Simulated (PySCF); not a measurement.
Order these species by their calculated properties.

Species are written as SMILES; each is one conformer at its optimised geometry, gas phase, non-relativistic unless stated; the electronic structure was computed with PySCF and density fitting.

The conformers computed, where there is a choice (atom-mapped SMILES and torsion angles):
- `[H]/[N:1]=[CH:2]\[C:3]1=[CH:4][CH:5]=[CH:6][C:7]12[CH2:8][CH2:9]2`: N1–C2–C3–C4 1°
- `[BH2:1][CH:2]([BH2:3])[CH2:4][C:5]([F:6])([F:7])[F:8]`: B1–C2–C4–C5 71°, C2–C4–C5–F6 -55°
- `[CH3:1]/[CH:2]=[CH:3]\[CH2:4][CH3:5]`: C2–C3–C4–C5 -116°
- `[CH:1]#[C:2]/[CH:3]=[CH:4]\[C:5]([CH:6]=[CH2:7])=[CH:8]/[CH3:9]`: C3–C4–C5–C6 11°, C4–C5–C6–C7 -140°
- `[CH3:1][C:2](=[O:3])[SiH2:4][SiH3:5]`: C1–C2–Si4–Si5 -108°
- `[H]/[N:2]=[CH:3]/[C@@H:4]1[C@H:5]2[C@H:6]([CH3:7])[C@:8]12[C:9]#[CH:10]`: N2–C3–C4–C5 -145°

Task: Rank by HOMO energy, highest first (CAM-B3LYP/def2-SVPD at PBE0-D3(BJ)/def2-SVP geometries).
A. `c1ncncn1`
B. `C(/C=C\C)C`
C. `[H]/N=C\C1=CC=CC12CC2`
D. `[F][GeH2][F]`
E. `BC1CC1`
F. `[H][Ga]([H])[S]C`
G. `FC(CC(B)B)(F)F`

Result: C (-7.62 eV), B (-8.25 eV), F (-8.43 eV), A (-9.60 eV), E (-9.83 eV), G (-10.59 eV), D (-11.59 eV).

Task: Rank by smallest rotational constant, lowest first (PBE0-D3(BJ)/def2-SVP).
A. `BC(B)CC(F)(F)F`
B. `[H]/N=C/[C@@H]1[C@H]2[C@H](C)[C@@]21C#C`
C. `[H][Ga]([H])[S]C`
D. `CC(=O)[SiH2][SiH3]`
E. `C#C/C=C\C(C=C)=C/C`

Result: E (0.781 GHz), B (0.885 GHz), A (1.208 GHz), D (1.477 GHz), C (2.402 GHz).

Task: Rank by HOMO–LUMO gap, lowest first (CAM-B3LYP/def2-SVPD at PBE0-D3(BJ)/def2-SVP geometries).
A. `c1ncncn1`
B. `BC1CC1`
C. `C/C=C\CC`
D. `[F][GeH2][F]`
E. `[H][Ga]([H])[S]C`

Result: E (7.91 eV), A (9.03 eV), C (9.64 eV), B (9.77 eV), D (12.21 eV).

Task: Give the two extremes of that set in kcal/mol.

Result: `[H][Ga]([H])[S]C`: 182 kcal/mol; `[F][GeH2][F]`: 282 kcal/mol.

Task: Rank by lowest triplet excitation (Tamm–Dancoff), highest first (TDA CAM-B3LYP/def2-SVPD at PBE0-D3(BJ)/def2-SVP geometries).
A. `BC1CC1`
B. `C/C=C\CC`
C. `[H][Ga]([H])[S]C`
D. `BC(B)CC(F)(F)F`
E. `[H]/N=C/[C@@H]1[C@H]2[C@H](C)[C@@]21C#C`

Result: A (5.20 eV), D (4.98 eV), E (4.49 eV), B (4.33 eV), C (4.18 eV).

Task: By how much do the two ends of that ranking differ?

Result: By 1.02 eV, between `BC1CC1` and `[H][Ga]([H])[S]C`.

Task: Rank by lowest singlet excitation, lowest first (TDDFT CAM-B3LYP/def2-SVPD at PBE0-D3(BJ)/def2-SVP geometries).
A. `[H]/N=C/[C@@H]1[C@H]2[C@H](C)[C@@]21C#C`
B. `BC1CC1`
C. `CC(=O)[SiH2][SiH3]`
D. `C(/CC)=C/C`
E. `[GaH2][S]C`
F. `[H]/N=C\C1=CC=CC12CC2`
G. `n1cncnc1`

Result: C (3.58 eV), F (4.21 eV), G (4.74 eV), E (5.09 eV), A (5.31 eV), B (5.83 eV), D (6.77 eV).

Task: By how much do the two ends of that ranking differ?

Result: By 3.19 eV, between `C/C=C\CC` and `CC(=O)[SiH2][SiH3]`.

Task: Rank by electronic spatial extent ⟨r²⟩ about the centre of nuclear charge, highest first (CAM-B3LYP/def2-SVPD at PBE0-D3(BJ)/def2-SVP geometries).
A. `c1ncncn1`
B. `[H]/N=C\C1=CC=CC12CC2`
C. `CC(=O)[SiH2][SiH3]`
D. `[F][GeH2][F]`

Result: B (1135 bohr²), C (910 bohr²), A (386 bohr²), D (254 bohr²).

Task: By how much do the two ends of that ranking differ?

Result: By 881 bohr², between `[H]/N=C\C1=CC=CC12CC2` and `[F][GeH2][F]`.

Wall time of the runs: TDDFT CAM-B3LYP/def2-SVPD (9 runs, 5 to 18 atoms), 7.2 s to 9.6 min each; PBE0-D3(BJ)/def2-SVP geometry optimisation (5 runs, 8 to 19 atoms), 24 s to 7 min each. They ran on one thread of Arm Neoverse N1 or Arm Neoverse V1 (where recorded). The times give a sense of scale, and aren't a controlled comparison. Some hosts were shared with other jobs, which can slow a run.
